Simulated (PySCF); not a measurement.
These compounds are isomers of formula C₄H₈O.

A. `O(C)C1CC1`
B. 2-butanone (CCC(C)=O)
C. ethyl vinyl ether (C=COCC)

Spectrum 1. $^{1}$H NMR (500 MHz, computed): δ 6.77 (dd, J = 15.7, 8.6 Hz, 1H), 4.12 (dd, J = 8.6, 4.0 Hz, 1H), 4.02 (dd, J = 15.7, 4.0 Hz, 1H), 3.71 (q, J = 7.3 Hz, 2H), 1.40 (t, J = 7.3 Hz, 3H). $^{13}$C{$^{1}$H} NMR (computed): δ 160.2 (CH), 86.7 (CH2), 64.5 (CH2), 17.1 (CH3).

Spectrum 2. $^{1}$H NMR (500 MHz, computed): δ 2.32 (q, J = 7.5 Hz, 2H), 2.11 (s, 3H), 1.05 (t, J = 7.5 Hz, 3H). $^{13}$C{$^{1}$H} NMR (computed): δ 211.7 (C), 39.4 (CH2), 32.1 (CH3), 9.5 (CH3).

Spectrum 3. $^{1}$H NMR (500 MHz, computed): δ 3.44 (s, 3H), 3.02 (tt, J = 6.9, 3.3 Hz, 1H), 0.58 (m, 2H), 0.35 (m, 2H). $^{13}$C{$^{1}$H} NMR (computed): δ 60.3 (CH3), 57.4 (CH), 6.8 (CH2).

How the numbers were obtained: B3LYP/pcJ-1 coupling constants (spin–dipole term left out of most H,H and C,H couplings), structure optimised with GFN2-xTB, NMR shieldings at PBE0/pcSseg-1/GIAO, in PySCF 2.14 (single conformer, non-relativistic Hamiltonian, one averaged value for each set of equivalent atoms, no solvent).

Chemical shifts δ = σref − σ; $^{1}$H (σref 31.72), $^{13}$C (σref 186.93) vs TMS, all at this level. Multiplet labels drop J under 1 Hz and among equivalent protons, and merge close values. Unscaled 3J(H,H) run several per cent high. Shifts are as computed. Against solution values, carbons near 30 ppm lie about +3 ppm off and those near 130 ppm about +5 ppm. Of 1211 compounds with measured shifts, 218 miss one by over three times the rms of a fit or turn the order of signals round; such compounds aren't used in these exercises.

**Question.** Match each spectrum to its structure.

**Answer.** 1–C, 2–B, 3–A.

- Spectrum 1 (C): 4 $^{13}$C signals; δC 160.2 is an alkene carbon bearing oxygen; δC 86.7 is a β carbon of an enol-ether or enamine type C=C.
- Spectrum 2 (B): 4 $^{13}$C signals; δC 211.7 is a ketone carbonyl carbon; δC 39.4 is an sp3 CH2 α to a carbonyl.
- Spectrum 3 (A): 3 $^{13}$C signals; δC 60.3 is a methyl carbon bonded to O; δC 57.4 is a three-membered-ring carbon.

Wall times with 13 atoms in the input: PBE0/pcSseg-1 NMR shielding (3 runs), 9 to 11 s each; B3LYP/pcJ-1 indirect spin-spin coupling (3 runs), 19 to 26 s each. They ran on one thread (processor not recorded). Each time covers all that its run computed.
